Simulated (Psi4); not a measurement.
# UPW6B95/6-311G(d,p) (density fitting) run of BSiH4 (SMILES B[SiH2])

What is the electrostatic solvation energy at fixed shape (C-PCM, toluene) of BSiH4 at UPW6B95/6-311G** (density fitting)? 

The results are computed with Psi4 1.11.

5 further runs of the same task are left out: 5 set aside as unsound or not needed.

## (1) The system as given

BSiH4 has 6 atoms, charge 0, and is taken as a doublet. As SMILES, `B[SiH2]`. The coordinates come from a GFN2-xTB relaxation.

Bond lengths: B1–Si2 1.878 Å, B1–H3 1.178 Å, B1–H4 1.178 Å, Si2–H5 1.473 Å, Si2–H6 1.473 Å. Angles: B1–Si2–H5 129.0°, B1–Si2–H6 128.8°, Si2–B1–H3 121.2°, Si2–B1–H4 121.3°, H5–Si2–H6 102.3°, H3–B1–H4 117.5°.

## (2) The energy at UPW6B95/6-311G(d,p) (density fitting)

job.json

```json
{
  "schema_name": "qcschema_input",
  "schema_version": 1,
  "molecule": {
    "schema_name": "qcschema_molecule",
    "schema_version": 2,
    "symbols": ["B", "Si", "H", "H", "H", "H"],
    "geometry": [-0.00697309, -1.95998614, 0.21669489, 0.00837149, 1.5676979, -0.17377921, -1.38133311, -2.95602299, 1.655967, 1.35578401, -3.25998543, -0.96852243, 1.56492, 3.13498005, -1.86716279, -1.5407504, 3.47331662, 1.13678365],
    "molecular_charge": 0,
    "molecular_multiplicity": 2,
    "fix_symmetry": "c1"
  },
  "driver": "energy",
  "model": {
    "method": "pw6b95",
    "basis": "6-311G**"
  },
  "keywords": {
    "reference": "uks"
  }
}
```

Command:

```sh
$ psi4 --qcschema job.json -n 1 --memory 1600MB
```

stdout:

```text
[...]
  Running in c1 symmetry.
[...]
  Nuclear repulsion =   42.606551202745585
[...]
  Multiplicity = 2
[...]
  Nalpha       = 12
  Nbeta        = 11
[...]
    Number of basis functions: 68
[...]
   @DF-UKS iter   1:  -316.84258517854965   -4.26959e-01   6.83396e-03 DIIS/ADIIS
[...]
   @DF-UKS iter   8:  -316.97459968410084   -6.16641e-08   8.35656e-07 DIIS
[...]
   @S^2 Observed:                7.522195597E-01
[...]
    Orbital Energies [Eh]
    ---------------------
    Alpha Occupied:
       1A    -66.429347     2A     -6.838902     3A     -5.370324
       4A     -3.710477     5A     -3.702512     6A     -3.700272
       7A     -0.588359     8A     -0.495764     9A     -0.388083
      10A     -0.349354    11A     -0.343068    12A     -0.239755
    Alpha Virtual:
      13A     -0.042307    14A      0.034932    15A      0.046911
      16A      0.067528    17A      0.116944    18A      0.135429
      19A      0.160122    20A      0.185046    21A      0.185339
      22A      0.221827    23A      0.273013    24A      0.332195
      25A      0.359541    26A      0.421476    27A      0.439007
[...]
  @DF-UKS Final Energy:  -316.97459968410084
   => Energetics <=
    Nuclear Repulsion Energy =             42.6065512027455853
    One-Electron Energy =                -520.9762814040167314
    Two-Electron Energy =                 180.9727746779140034
    DFT Exchange-Correlation Energy =     -19.5776441607437555
    Empirical Dispersion Energy =           0.0000000000000000
    VV10 Nonlocal Energy =                  0.0000000000000000
    Total Energy =                       -316.9745996841008946
[...]
 Multipole Moments:
 ------------------------------------------------------------------------------------
     Multipole            Electronic (a.u.)      Nuclear  (a.u.)        Total (a.u.)
 ------------------------------------------------------------------------------------
 L = 1.  Multiply by 2.5417464519 to convert [e a0] to [Debye]
 Dipole X            :          0.0050988           -0.0024783            0.0026205
 Dipole Y            :         -0.0708015            0.4157054            0.3449039
 Dipole Z            :          0.0065861           -0.0453223           -0.0387362
 Magnitude           :                                                    0.3470822
[...]
```

The result, in JSON:

```text
{
 "driver": "energy",
 "model": {
  "method": "pw6b95",
  "basis": "6-311G**"
 },
 "success": true,
 "return_result": -316.97459968410084,
 "properties": {
  "calcinfo_nbasis": 68,
  "calcinfo_nmo": 68,
  "calcinfo_nalpha": 12,
  "calcinfo_nbeta": 11,
  "calcinfo_natom": 6,
  "nuclear_repulsion_energy": 42.606551202745585,
  "return_energy": -316.97459968410084,
  "scf_one_electron_energy": -520.9762814040167,
  "scf_two_electron_energy": 180.972774677914,
  "scf_xc_energy": -19.577644160743755,
  "scf_dipole_moment": [0.002620493714001776, 0.3449038951531943, -0.03873618242577377],
  "scf_total_energy": -316.97459968410084,
  "scf_iterations": 8
 }
}
```

Run time: 5.4 s. Hardware: 1 thread of Intel Xeon 6975P-C (Granite Rapids), shared host; peak memory 0.74 GiB.

## (3) A single-point energy at UPW6B95/6-311G(d,p) (density fitting, C-PCM toluene)

input.dat

```
memory 1600 MB

molecule molecule1 {
  0 2
  B     -0.003690    -1.037180     0.114670
  Si     0.004430     0.829590    -0.091960
  H     -0.730970    -1.564260     0.876300
  H      0.717450    -1.725110    -0.512520
  H      0.828120     1.658960    -0.988060
  H     -0.815330     1.838000     0.601560
  units angstrom
  symmetry c1
}

set globals {
  basis 6-311G**
  reference uks
  pcm true
}

pcm = {
  Units = Angstrom
  Medium {
    SolverType = CPCM
    Solvent = Toluene
  }
  Cavity {
    Type = GePol
    RadiiSet = UFF
    Scaling = False
    Area = 0.4
    Mode = Implicit
  }
}

result, w = energy("pw6b95", return_wfn=True)
```

Command:

```sh
$ psi4 -n 1 input.dat output.dat
```

output.dat:

```text
[...]
  Running in c1 symmetry.
[...]
  Nuclear repulsion =   42.606551184856968
[...]
  Multiplicity = 2
[...]
  Nalpha       = 12
  Nbeta        = 11
[...]
    Number of basis functions: 68
[...]
   @DF-UKS iter   1:  -316.84977399562905   -4.33000e-01   6.73813e-03 ADIIS/DIIS
[...]
   @DF-UKS iter   8:  -316.97560892643270   -5.90113e-08   7.91781e-07 DIIS
[...]
   @S^2 Observed:                7.521509603E-01
[...]
    Orbital Energies [Eh]
    ---------------------
    Alpha Occupied:
       1A    -66.425266     2A     -6.834836     3A     -5.365975
       4A     -3.706126     5A     -3.698167     6A     -3.695913
       7A     -0.583434     8A     -0.492229     9A     -0.384118
      10A     -0.345926    11A     -0.339167    12A     -0.233353
    Alpha Virtual:
      13A     -0.037699    14A      0.039868    15A      0.051398
      16A      0.071920    17A      0.119540    18A      0.137691
      19A      0.167201    20A      0.187666    21A      0.190524
      22A      0.222462    23A      0.275968    24A      0.335174
      25A      0.363031    26A      0.424865    27A      0.444607
[...]
  @DF-UKS Final Energy:  -316.97560892643270
   => Energetics <=
    Nuclear Repulsion Energy =             42.6065511848569685
    One-Electron Energy =                -520.9300961629255653
    Two-Electron Energy =                 180.9263518549269918
    DFT Exchange-Correlation Energy =     -19.5772693097939765
    Empirical Dispersion Energy =           0.0000000000000000
    VV10 Nonlocal Energy =                  0.0000000000000000
    PCM Polarization Energy =              -0.0011464934971735
    Total Energy =                       -316.9756089264327557
[...]
 Multipole Moments:
 ------------------------------------------------------------------------------------
     Multipole            Electronic (a.u.)      Nuclear  (a.u.)        Total (a.u.)
 ------------------------------------------------------------------------------------
 L = 1.  Multiply by 2.5417464519 to convert [e a0] to [Debye]
 Dipole X            :          0.0058089           -0.0024783            0.0033306
 Dipole Y            :          0.0383097            0.4157054            0.4540151
 Dipole Z            :         -0.0056064           -0.0453223           -0.0509288
 Magnitude           :                                                    0.4568748
[...]
```

Wall time 6 s (1 thread of Intel Xeon 6975P-C (Granite Rapids), shared host); peak memory 0.75 GiB.

## (4) Results

Level: UPW6B95/6-311G** (density fitting).

| quantity | value |
| --- | --- |
| gas phase: total energy | -316.97460 Eh |
| gas phase: dipole moment | 0.88 D |
| gas phase: HOMO energy (highest over α and β) | -6.52 eV |
| gas phase: LUMO energy (lowest over α and β) | -3.62 eV |
| gas phase: ⟨S²⟩ | 0.752 |
| C-PCM, toluene: total energy | -316.97561 Eh |
| C-PCM, toluene: dipole moment | 1.16 D |
| C-PCM, toluene: HOMO energy (highest over α and β) | -6.35 eV |
| C-PCM, toluene: LUMO energy (lowest over α and β) | -3.44 eV |
| C-PCM, toluene: solvent term in the energy | -3.0 kJ/mol |
| C-PCM, toluene: ⟨S²⟩ | 0.752 |
| energy change from gas to solvent at fixed shape | -0.027 eV |

In words: The solvent model (C-PCM, toluene) lowers the energy by 0.03 eV (−2.6 kJ/mol) at the same shape. It holds the electrostatic part alone, without cavity or dispersion terms.
